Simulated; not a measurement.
# BF (SMILES [B]F): levels of theory compared

Wanted: a comparison of 6 runs (HF/def2-TZVPPD, B3LYP/6-31G*, B3LYP/def2-TZVPPD, PBE-QIDH/def2-TZVPPD, r2SCAN/def2-TZVPPD, wB97X/def2-TZVPPD) of BF. 

Program for the calculation: unnamed code.

39 further runs of the same task are left out: 1 that didn't finish, 38 set aside as unsound or not needed.

**1. The system as given**

BF: 2 atoms, total charge 0, spin state singlet. SMILES: `[B]F`. The B1–F2 distance was set to 1.453 Å, away from the relaxed value.

Bond lengths: B1–F2 1.453 Å.

**2. The energy at HF/def2-TZVPPD (run 1)**

Input file input.yaml:

```yaml
crystal:
  periodic: [false, false, false]
  atoms:
    - symbol: B
      position_ang: [0.000000, -0.000000, -0.198860]
    - symbol: F
      position_ang: [-0.000000, 0.000000, 1.253740]
basis:
  gaussian: {orbitals: def2-TZVPPD.json}
hamiltonian: {xc: hf}
accuracy: high
output: {orbitals: {seedname: orbitals}}
```

The basis set def2-TZVPPD is read from a file made from the Basis Set Exchange's data (not shown).

On the command line:

```sh
$ dft run input.yaml --threads 1 --pin off --max-ram 3480MiB --events-out events.jsonl --progress --plain --runs-dir runs
```

Log:

```text
Warning: RAYON_NUM_THREADS=1 ignored (pool sized by the plan → 1); use --threads N
Functional definition: HF
  name "HF"
  exchange = exact_x
  correlation = 0
1029 factors; integrals over basis functions are off by at most 3.8e-9 eV
mean field evaluation 1: about -3376.3237 eV, gradient 2.8e1 eV
mean field evaluation 2: about -3376.3248 eV, gradient 2.8e1 eV
mean field evaluation 4: about -3377.8490 eV, gradient 1.9e0 eV
mean field evaluation 8: about -3377.8741 eV, gradient 1.8e-4 eV
mean field -3377.87405584 eV, -124.1345819468 hartree, gradient 2.3e-8 eV, S^2 0.000000; 0 other end points of the search recorded, 0 dependent functions left out
reference -3377.87405584 eV, -124.1345819468 hartree; 7, 7 occupied and 70, 70 virtual orbitals, 1029 factors
Total energy: -3377.87405584 eV, -124.1345819468 hartree
```

Wall time 0.68 s (1 thread of Arm Neoverse V1, shared host); peak memory 0.11 GiB.

**3. A single-point energy at B3LYP/6-31G(d) (spherical functions) (run 2)**

Input file job.yaml:

```yaml
basis:
  gaussian: {orbitals: 6-31G_st_-spherical.json}
crystal:
  periodic: [false, false, false]
  atoms:
    - symbol: B
      position_ang: [0.000000, -0.000000, -0.198860]
    - symbol: F
      position_ang: [-0.000000, 0.000000, 1.253740]
hamiltonian: {xc: {name: B3LYP}}
accuracy: high
output: {orbitals: {seedname: orbitals}}
```

The basis set 6-31G* is read from a file made from the Basis Set Exchange's data (not shown).

On the command line:

```sh
$ dft run job.yaml --threads 1 --pin off --max-ram 3480MiB --events-out events.jsonl --progress --plain --runs-dir runs
```

Log:

```text
Warning: RAYON_NUM_THREADS=1 ignored (pool sized by the plan → 1); use --threads N
Functional definition: B3LYP
  name "B3LYP"
  parameter a0 = 0.2
  parameter ax = 0.72
  parameter ac = 0.81
  exchange = (1 - a0 - ax)*slater_x + ax*b88_x + a0*exact_x
  correlation = (1 - ac)*vwn_rpa_c + ac*lyp_c
519 factors; integrals over basis functions are off by at most 2.4e-9 eV
mean field evaluation 1: about -3390.4214 eV, gradient 2.6e1 eV
mean field evaluation 2: about -3385.1275 eV, gradient 6.4e1 eV
mean field evaluation 4: about -3391.5216 eV, gradient 6.0e-1 eV
mean field evaluation 8: about -3391.5216 eV, gradient 8.0e-3 eV
mean field evaluation 16: about -3391.5216 eV, gradient 8.2e-8 eV
mean field -3391.52162771 eV, -124.6361209623 hartree, gradient 6.6e-8 eV, S^2 0.000000; 0 other end points of the search recorded, 0 dependent functions left out
reference -3391.52164947 eV, -124.6361217620 hartree; 7, 7 occupied and 21, 21 virtual orbitals, 519 factors
Total energy: -3391.52164947 eV, -124.6361217620 hartree
```

It took 0.66 s on 1 thread of Arm Neoverse V1, shared host.

Runs 3 to 4 aren't shown in full; the table further down has their settings and results.

**4. The energy at r2SCAN/def2-TZVPPD (run 5)**

Input file run.yaml:

```yaml
crystal:
  periodic: [false, false, false]
  atoms:
    - {symbol: B, position_ang: [0.000000, -0.000000, -0.198860]}
    - {symbol: F, position_ang: [-0.000000, 0.000000, 1.253740]}
basis:
  gaussian:
    orbitals: def2-TZVPPD.json
hamiltonian:
  xc: {name: r2SCAN}
accuracy: high
output: {orbitals: {seedname: orbitals}}
```

The basis set def2-TZVPPD is read from a file made from the Basis Set Exchange's data (not shown).

On the command line:

```sh
$ dft run run.yaml --threads 1 --pin off --max-ram 3480MiB --events-out events.jsonl --progress --plain --runs-dir runs
```

Log:

```text
Warning: RAYON_NUM_THREADS=1 ignored (pool sized by the plan → 1); use --threads N
Functional definition: r2SCAN
  name "r2SCAN"
  parameter k0 = 0.174
  parameter k1 = 0.065
  parameter a1 = 4.9479
  exchange = r2scan_x(k0 = k0, k1 = k1, a1 = a1)
  correlation = r2scan_c
1029 factors; integrals over basis functions are off by at most 3.8e-9 eV
mean field evaluation 1: about -3390.2668 eV, gradient 2.9e1 eV
mean field evaluation 2: about -3381.6788 eV, gradient 8.0e1 eV
mean field evaluation 4: about -3391.3904 eV, gradient 1.6e0 eV
mean field evaluation 8: about -3391.3977 eV, gradient 2.3e-2 eV
mean field evaluation 16: about -3391.3977 eV, gradient 3.8e-7 eV
mean field -3391.39766805 eV, -124.6315655288 hartree, gradient 6.5e-9 eV, S^2 0.000000; 0 other end points of the search recorded, 0 dependent functions left out
reference -3391.39766889 eV, -124.6315655600 hartree; 7, 7 occupied and 70, 70 virtual orbitals, 1029 factors
Total energy: -3391.39766889 eV, -124.6315655600 hartree
```

Wall time 3.3 s (1 thread of Arm Neoverse V1, shared host); peak memory 0.14 GiB.

**5. A single-point energy at wB97X/def2-TZVPPD (run 6)**

Input file in.yaml:

```yaml
crystal:
  periodic: [false, false, false]
  atoms:
    - {symbol: B, position_ang: [0.000000, -0.000000, -0.198860]}
    - {symbol: F, position_ang: [-0.000000, 0.000000, 1.253740]}
basis:
  gaussian:
    orbitals: def2-TZVPPD.json
total_charge: 0
hamiltonian:
  xc: {name: wB97X}
accuracy: high
output: {orbitals: {seedname: orbitals}}
```

The basis set def2-TZVPPD is read from a file made from the Basis Set Exchange's data (not shown).

On the command line:

```sh
$ dft run in.yaml --threads 1 --pin off --max-ram 3480MiB --events-out events.jsonl --progress --plain --runs-dir runs
```

Log:

```text
Warning: RAYON_NUM_THREADS=1 ignored (pool sized by the plan → 1); use --threads N
Functional definition: wB97X
  name "wB97X"
  parameter omega = 0.3/bohr
  parameter cx = 0.157706
  parameter cx1 = 0.726479
  parameter cx2 = 1.04760
  parameter cx3 = -5.70635
  parameter cx4 = 13.2794
  parameter css1 = -4.33879
  parameter css2 = 18.2308
  parameter css3 = -31.7430
  parameter css4 = 17.2901
  parameter cos1 = 2.37031
  parameter cos2 = -11.3995
  parameter cos3 = 6.58405
  parameter cos4 = -3.78132
  exchange = spin_sum(e_x_unif_sr(omega)*poly(b97_u_x, 1 - cx, cx1, cx2, cx3, cx4)) + cx*exact_x_sr(omega)
      + exact_x_lr(omega)
  correlation = spin_sum(e_c_pw_same_spin*poly(b97_u_same, 1, css1, css2, css3, css4))
      + integral(e_c_pw_opposite_spin*poly(b97_u_opposite, 1, cos1, cos2, cos3, cos4))
1029 factors; integrals over basis functions are off by at most 3.8e-9 eV
252 factors; integrals over basis functions are off by at most 2.4e-9 eV
mean field evaluation 1: about -3390.4938 eV, gradient 3.3e1 eV
mean field evaluation 2: about -3388.8538 eV, gradient 5.1e1 eV
mean field evaluation 4: about -3392.3295 eV, gradient 2.7e-1 eV
mean field evaluation 8: about -3392.3301 eV, gradient 1.8e-2 eV
mean field evaluation 16: about -3392.3301 eV, gradient 2.3e-7 eV
mean field -3392.33014990 eV, -124.6658336049 hartree, gradient 3.1e-8 eV, S^2 0.000000; 0 other end points of the search recorded, 0 dependent functions left out
reference -3392.33014730 eV, -124.6658335091 hartree; 7, 7 occupied and 70, 70 virtual orbitals, 1029 factors
Total energy: -3392.33014730 eV, -124.6658335091 hartree
```

It took 5.7 s on 1 thread of Arm Neoverse V1, shared host; peak memory 0.2 GiB.

**6. The series**

| run | level | frozen core orbitals | energy (Eh) | HOMO energy (eV) | LUMO energy (eV) | HOMO–LUMO gap (eV) | wall time |
| --- | --- | --- | --- | --- | --- | --- | --- |
| 1 | HF/def2-TZVPPD | – | -124.134582 | -11.71 | 1.56 | 13.26 | 0.68 s |
| 2 | B3LYP/6-31G* (spherical functions) | – | -124.636122 | -7.93 | -1.51 | 6.42 | 0.66 s |
| 3 | B3LYP/def2-TZVPPD | – | -124.699796 | -8.46 | -2.18 | 6.28 | 1.8 s |
| 4 | PBE-QIDH/def2-TZVPPD | 2 | -124.541935 | -10.67 | 0.10 | 10.78 | 2.2 s |
| 5 | r2SCAN/def2-TZVPPD | – | -124.631566 | -7.62 | -2.66 | 4.96 | 3.3 s |
| 6 | wB97X/def2-TZVPPD | – | -124.665834 | -11.15 | 0.46 | 11.60 | 5.7 s |

**7. Results**

```
            quantity          value
 run 6: total energy  -124.66583 Eh
  run 6: HOMO energy      -11.15 eV
  run 6: LUMO energy        0.46 eV
run 6: HOMO–LUMO gap       11.60 eV
```

**Reading.** The HOMO–LUMO gap runs from 4.96 eV (r2SCAN/def2-TZVPPD) to 13.26 eV (HF/def2-TZVPPD). Exact exchange widens orbital gaps. Totals of different functionals can't be ranked against each other. All runs together took 14 s, the longest 5.7 s.
